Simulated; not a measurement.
# Molecular dynamics of BFH₃N

input.yaml

```yaml
crystal:
  periodic: [false, false, false]
  atoms:
    - { symbol: B, position_ang: [0.160448, 0.304995, -0.612567] }
    - { symbol: F, position_ang: [0.551422, -0.368419, 1.174203] }
    - { symbol: H, position_ang: [1.156355, 0.111637, 0.414821] }
    - { symbol: "N", position_ang: [-1.165633, 0.052115, -0.795929] }
    - { symbol: H, position_ang: [-1.725862, -0.400128, -0.077869] }
    - { symbol: H, position_ang: [-1.654829, 0.299801, -1.648959] }
basis:
  gaussian: { orbitals: def2-SVP }
hamiltonian:
  xc: cam_b3lyp
  dispersion: d4
md:
  timestep: 0.5
  n_steps: 200
  ensemble: nve
  temperature: 100.0
  initial_velocities: maxwell_boltzmann
  seed: 3609
```

Run as:

```bash
$ dft run input.yaml --threads 1 --pin off --max-ram 2048MiB --backend cpu --events-out ev --progress --plain --runs-dir out
```

It starts at the highest image of a converged band. Of that band: Neighbouring images differ by up to 2.5 eV, so the band resolves the path poorly. A vibrational analysis at the climbing image gives one clearly imaginary mode, 802i cm⁻¹: a first-order saddle point.

Output, in part (one step line in 3, the closing report, with atoms numbered from 0):

```
md step     0: t =     0.00 fs  T =   100.0 K  F+E_penalty+E_count = -4924.48419221 eV  E_kin = 0.051704 eV  conserved = -4924.43248821 eV  (25 SCF iters)
md step     3: t =     1.50 fs  T =    75.4 K  F+E_penalty+E_count = -4924.47107818 eV  E_kin = 0.038965 eV  conserved = -4924.43211308 eV  (24 SCF iters)
md step     6: t =     3.00 fs  T =    70.9 K  F+E_penalty+E_count = -4924.46881346 eV  E_kin = 0.036651 eV  conserved = -4924.43216238 eV  (23 SCF iters)
md step     9: t =     4.50 fs  T =    79.2 K  F+E_penalty+E_count = -4924.47342426 eV  E_kin = 0.040974 eV  conserved = -4924.43245000 eV  (26 SCF iters)
md step    12: t =     6.00 fs  T =    45.4 K  F+E_penalty+E_count = -4924.45557303 eV  E_kin = 0.023480 eV  conserved = -4924.43209339 eV  (24 SCF iters)
md step    15: t =     7.50 fs  T =    38.1 K  F+E_penalty+E_count = -4924.45181651 eV  E_kin = 0.019720 eV  conserved = -4924.43209681 eV  (23 SCF iters)
md step    18: t =     9.00 fs  T =    56.9 K  F+E_penalty+E_count = -4924.46186901 eV  E_kin = 0.029424 eV  conserved = -4924.43244498 eV  (27 SCF iters)
md step    21: t =    10.50 fs  T =    35.5 K  F+E_penalty+E_count = -4924.45051627 eV  E_kin = 0.018374 eV  conserved = -4924.43214246 eV  (23 SCF iters)
md step    24: t =    12.00 fs  T =    33.1 K  F+E_penalty+E_count = -4924.44922727 eV  E_kin = 0.017137 eV  conserved = -4924.43209009 eV  (23 SCF iters)
md step    27: t =    13.50 fs  T =    59.2 K  F+E_penalty+E_count = -4924.46305156 eV  E_kin = 0.030604 eV  conserved = -4924.43244751 eV  (25 SCF iters)
md step    30: t =    15.00 fs  T =    44.9 K  F+E_penalty+E_count = -4924.45535024 eV  E_kin = 0.023201 eV  conserved = -4924.43214917 eV  (23 SCF iters)
md step    33: t =    16.50 fs  T =    44.6 K  F+E_penalty+E_count = -4924.45516362 eV  E_kin = 0.023085 eV  conserved = -4924.43207837 eV  (23 SCF iters)
md step    36: t =    18.00 fs  T =    72.9 K  F+E_penalty+E_count = -4924.47014305 eV  E_kin = 0.037718 eV  conserved = -4924.43242544 eV  (26 SCF iters)
md step    39: t =    19.50 fs  T =    63.2 K  F+E_penalty+E_count = -4924.46487013 eV  E_kin = 0.032662 eV  conserved = -4924.43220829 eV  (26 SCF iters)
md step    42: t =    21.00 fs  T =    59.8 K  F+E_penalty+E_count = -4924.46299239 eV  E_kin = 0.030932 eV  conserved = -4924.43206075 eV  (23 SCF iters)
md step    45: t =    22.50 fs  T =    89.2 K  F+E_penalty+E_count = -4924.47854462 eV  E_kin = 0.046111 eV  conserved = -4924.43243329 eV  (29 SCF iters)
md step    48: t =    24.00 fs  T =    81.8 K  F+E_penalty+E_count = -4924.47447770 eV  E_kin = 0.042292 eV  conserved = -4924.43218620 eV  (23 SCF iters)
md step    51: t =    25.50 fs  T =    82.0 K  F+E_penalty+E_count = -4924.47444815 eV  E_kin = 0.042395 eV  conserved = -4924.43205344 eV  (24 SCF iters)
md step    54: t =    27.00 fs  T =   117.3 K  F+E_penalty+E_count = -4924.49303864 eV  E_kin = 0.060662 eV  conserved = -4924.43237648 eV  (23 SCF iters)
md step    57: t =    28.50 fs  T =   124.7 K  F+E_penalty+E_count = -4924.49671731 eV  E_kin = 0.064467 eV  conserved = -4924.43225061 eV  (24 SCF iters)
md step    60: t =    30.00 fs  T =   131.0 K  F+E_penalty+E_count = -4924.49980087 eV  E_kin = 0.067756 eV  conserved = -4924.43204454 eV  (23 SCF iters)
md step    63: t =    31.50 fs  T =   172.9 K  F+E_penalty+E_count = -4924.52181036 eV  E_kin = 0.089414 eV  conserved = -4924.43239622 eV  (27 SCF iters)
md step    66: t =    33.00 fs  T =   185.7 K  F+E_penalty+E_count = -4924.52825461 eV  E_kin = 0.096022 eV  conserved = -4924.43223282 eV  (28 SCF iters)
md step    69: t =    34.50 fs  T =   196.5 K  F+E_penalty+E_count = -4924.53369994 eV  E_kin = 0.101623 eV  conserved = -4924.43207664 eV  (23 SCF iters)
md step    72: t =    36.00 fs  T =   237.2 K  F+E_penalty+E_count = -4924.55498606 eV  E_kin = 0.122636 eV  conserved = -4924.43234956 eV  (27 SCF iters)
md step    75: t =    37.50 fs  T =   252.9 K  F+E_penalty+E_count = -4924.56307610 eV  E_kin = 0.130762 eV  conserved = -4924.43231407 eV  (26 SCF iters)
md step    78: t =    39.00 fs  T =   253.0 K  F+E_penalty+E_count = -4924.56288868 eV  E_kin = 0.130810 eV  conserved = -4924.43207913 eV  (23 SCF iters)
md step    81: t =    40.50 fs  T =   279.4 K  F+E_penalty+E_count = -4924.57680979 eV  E_kin = 0.144445 eV  conserved = -4924.43236493 eV  (25 SCF iters)
md step    84: t =    42.00 fs  T =   281.0 K  F+E_penalty+E_count = -4924.57753967 eV  E_kin = 0.145265 eV  conserved = -4924.43227502 eV  (29 SCF iters)
md step    87: t =    43.50 fs  T =   271.6 K  F+E_penalty+E_count = -4924.57251706 eV  E_kin = 0.140424 eV  conserved = -4924.43209289 eV  (23 SCF iters)
md step    90: t =    45.00 fs  T =   289.2 K  F+E_penalty+E_count = -4924.58179959 eV  E_kin = 0.149522 eV  conserved = -4924.43227763 eV  (22 SCF iters)
md step    93: t =    46.50 fs  T =   296.5 K  F+E_penalty+E_count = -4924.58561438 eV  E_kin = 0.153292 eV  conserved = -4924.43232195 eV  (29 SCF iters)
md step    96: t =    48.00 fs  T =   287.5 K  F+E_penalty+E_count = -4924.58073553 eV  E_kin = 0.148647 eV  conserved = -4924.43208810 eV  (23 SCF iters)
md step    99: t =    49.50 fs  T =   304.0 K  F+E_penalty+E_count = -4924.58945877 eV  E_kin = 0.157165 eV  conserved = -4924.43229387 eV  (22 SCF iters)
md step   102: t =    51.00 fs  T =   309.5 K  F+E_penalty+E_count = -4924.59230307 eV  E_kin = 0.159999 eV  conserved = -4924.43230391 eV  (25 SCF iters)
md step   105: t =    52.50 fs  T =   298.9 K  F+E_penalty+E_count = -4924.58666360 eV  E_kin = 0.154534 eV  conserved = -4924.43212940 eV  (24 SCF iters)
md step   108: t =    54.00 fs  T =   308.5 K  F+E_penalty+E_count = -4924.59171039 eV  E_kin = 0.159485 eV  conserved = -4924.43222589 eV  (25 SCF iters)
md step   111: t =    55.50 fs  T =   318.1 K  F+E_penalty+E_count = -4924.59682690 eV  E_kin = 0.164488 eV  conserved = -4924.43233862 eV  (28 SCF iters)
md step   114: t =    57.00 fs  T =   307.8 K  F+E_penalty+E_count = -4924.59127187 eV  E_kin = 0.159134 eV  conserved = -4924.43213817 eV  (22 SCF iters)
md step   117: t =    58.50 fs  T =   312.2 K  F+E_penalty+E_count = -4924.59367564 eV  E_kin = 0.161428 eV  conserved = -4924.43224729 eV  (23 SCF iters)
md step   120: t =    60.00 fs  T =   313.1 K  F+E_penalty+E_count = -4924.59417587 eV  E_kin = 0.161866 eV  conserved = -4924.43230970 eV  (28 SCF iters)
md step   123: t =    61.50 fs  T =   295.8 K  F+E_penalty+E_count = -4924.58511331 eV  E_kin = 0.152933 eV  conserved = -4924.43217990 eV  (24 SCF iters)
md step   126: t =    63.00 fs  T =   287.6 K  F+E_penalty+E_count = -4924.58091191 eV  E_kin = 0.148708 eV  conserved = -4924.43220378 eV  (24 SCF iters)
md step   129: t =    64.50 fs  T =   283.5 K  F+E_penalty+E_count = -4924.57890337 eV  E_kin = 0.146586 eV  conserved = -4924.43231743 eV  (27 SCF iters)
md step   132: t =    66.00 fs  T =   263.3 K  F+E_penalty+E_count = -4924.56834025 eV  E_kin = 0.136154 eV  conserved = -4924.43218587 eV  (22 SCF iters)
md step   135: t =    67.50 fs  T =   249.0 K  F+E_penalty+E_count = -4924.56097114 eV  E_kin = 0.128735 eV  conserved = -4924.43223579 eV  (22 SCF iters)
md step   138: t =    69.00 fs  T =   234.7 K  F+E_penalty+E_count = -4924.55359762 eV  E_kin = 0.121348 eV  conserved = -4924.43224942 eV  (23 SCF iters)
md step   141: t =    70.50 fs  T =   215.3 K  F+E_penalty+E_count = -4924.54349982 eV  E_kin = 0.111299 eV  conserved = -4924.43220129 eV  (23 SCF iters)
md step   144: t =    72.00 fs  T =   201.4 K  F+E_penalty+E_count = -4924.53632372 eV  E_kin = 0.104120 eV  conserved = -4924.43220361 eV  (24 SCF iters)
md step   147: t =    73.50 fs  T =   191.6 K  F+E_penalty+E_count = -4924.53131272 eV  E_kin = 0.099066 eV  conserved = -4924.43224689 eV  (23 SCF iters)
md step   150: t =    75.00 fs  T =   179.7 K  F+E_penalty+E_count = -4924.52510971 eV  E_kin = 0.092915 eV  conserved = -4924.43219423 eV  (23 SCF iters)
md step   153: t =    76.50 fs  T =   172.4 K  F+E_penalty+E_count = -4924.52141788 eV  E_kin = 0.089144 eV  conserved = -4924.43227431 eV  (23 SCF iters)
md step   156: t =    78.00 fs  T =   159.2 K  F+E_penalty+E_count = -4924.51451279 eV  E_kin = 0.082322 eV  conserved = -4924.43219053 eV  (23 SCF iters)
md step   159: t =    79.50 fs  T =   152.6 K  F+E_penalty+E_count = -4924.51109711 eV  E_kin = 0.078876 eV  conserved = -4924.43222075 eV  (23 SCF iters)
md step   162: t =    81.00 fs  T =   147.9 K  F+E_penalty+E_count = -4924.50873765 eV  E_kin = 0.076484 eV  conserved = -4924.43225349 eV  (23 SCF iters)
md step   165: t =    82.50 fs  T =   137.0 K  F+E_penalty+E_count = -4924.50302084 eV  E_kin = 0.070825 eV  conserved = -4924.43219550 eV  (23 SCF iters)
md step   168: t =    84.00 fs  T =   133.5 K  F+E_penalty+E_count = -4924.50119690 eV  E_kin = 0.069017 eV  conserved = -4924.43217965 eV  (23 SCF iters)
md step   171: t =    85.50 fs  T =   137.0 K  F+E_penalty+E_count = -4924.50315896 eV  E_kin = 0.070827 eV  conserved = -4924.43233182 eV  (25 SCF iters)
md step   174: t =    87.00 fs  T =   122.8 K  F+E_penalty+E_count = -4924.49564885 eV  E_kin = 0.063483 eV  conserved = -4924.43216550 eV  (25 SCF iters)
md step   177: t =    88.50 fs  T =   119.3 K  F+E_penalty+E_count = -4924.49392084 eV  E_kin = 0.061708 eV  conserved = -4924.43221282 eV  (24 SCF iters)
md step   180: t =    90.00 fs  T =   119.3 K  F+E_penalty+E_count = -4924.49401548 eV  E_kin = 0.061698 eV  conserved = -4924.43231757 eV  (25 SCF iters)
md step   183: t =    91.50 fs  T =   100.5 K  F+E_penalty+E_count = -4924.48415494 eV  E_kin = 0.051978 eV  conserved = -4924.43217652 eV  (24 SCF iters)
md step   186: t =    93.00 fs  T =    92.3 K  F+E_penalty+E_count = -4924.47989210 eV  E_kin = 0.047736 eV  conserved = -4924.43215580 eV  (23 SCF iters)
md step   189: t =    94.50 fs  T =    96.0 K  F+E_penalty+E_count = -4924.48201958 eV  E_kin = 0.049653 eV  conserved = -4924.43236635 eV  (25 SCF iters)
md step   192: t =    96.00 fs  T =    75.3 K  F+E_penalty+E_count = -4924.47108050 eV  E_kin = 0.038934 eV  conserved = -4924.43214669 eV  (23 SCF iters)
md step   195: t =    97.50 fs  T =    69.8 K  F+E_penalty+E_count = -4924.46824931 eV  E_kin = 0.036077 eV  conserved = -4924.43217248 eV  (24 SCF iters)
md step   198: t =    99.00 fs  T =    75.9 K  F+E_penalty+E_count = -4924.47160126 eV  E_kin = 0.039248 eV  conserved = -4924.43235360 eV  (23 SCF iters)
md step   200: t =   100.00 fs  T =    64.7 K  F+E_penalty+E_count = -4924.46567046 eV  E_kin = 0.033434 eV  conserved = -4924.43223658 eV  (23 SCF iters)
Total energy: -4924.46576504 eV, -180.9707789425 hartree
Atom 0 at     0.010325     0.534925    -1.206634 Å, force     0.226350    -0.079974     0.373366 eV/Å
Atom 1 at     0.702937    -0.512668     1.586677 Å, force    -0.154299     0.048995    -0.178355 eV/Å
Atom 2 at     1.141671    -0.112310     0.869616 Å, force     0.118161     0.057905    -0.078544 eV/Å
Atom 3 at    -1.247959     0.096178    -0.935157 Å, force    -0.439621    -0.318887     0.391950 eV/Å
Atom 4 at    -1.485053    -0.303408    -0.006315 Å, force     0.231184     0.315306    -0.689654 eV/Å
Atom 5 at    -1.982704     0.067663    -1.643871 Å, force     0.018224    -0.023345     0.181236 eV/Å
Dipole moment:    -0.669736    -0.126801    -0.187981 e Å
```

All steps were run. The conserved energy stayed within 0.084 meV per atom of its start (net change 0.042 meV per atom), so the integration is sound. The kinetic energy rose, since the run started high on the potential surface and went downhill. It ends in pieces (BH2N + FH), so much of that is their flight and rotation, not heat. A run of 0.1 ps of so small a system gives no equilibrium averages. The orbitals stay closed-shell, which can raise the energy where a bond breaks towards radicals; this wasn't checked here.

Between its relaxed ends the band would form F2–H3 and break B1–F2, B1–H3. These pairs go: F2–H3 1.08 → 0.93 Å, B1–F2 1.95 → 3.06 Å, B1–H3 1.44 → 2.45 Å. In the last frame they stand as after the step (other bonds may differ from the relaxed reactants and products). It ends as BH2N + FH. Pairs count as bonded within 1.25 times the sum of covalent radii (0.12 Å more for H–H).

Last frame:

```xyz
6
Properties=species:S:1:pos:R:3
B 0.010 0.535 -1.207
F 0.703 -0.513 1.587
H 1.142 -0.112 0.870
N -1.248 0.096 -0.935
H -1.485 -0.303 -0.006
H -1.983 0.068 -1.644
```

The run took 2.4 min on 1 thread of Intel(R) Xeon(R) 6975P-C (Granite Rapids), on a shared host, peak memory 0.12 GiB.
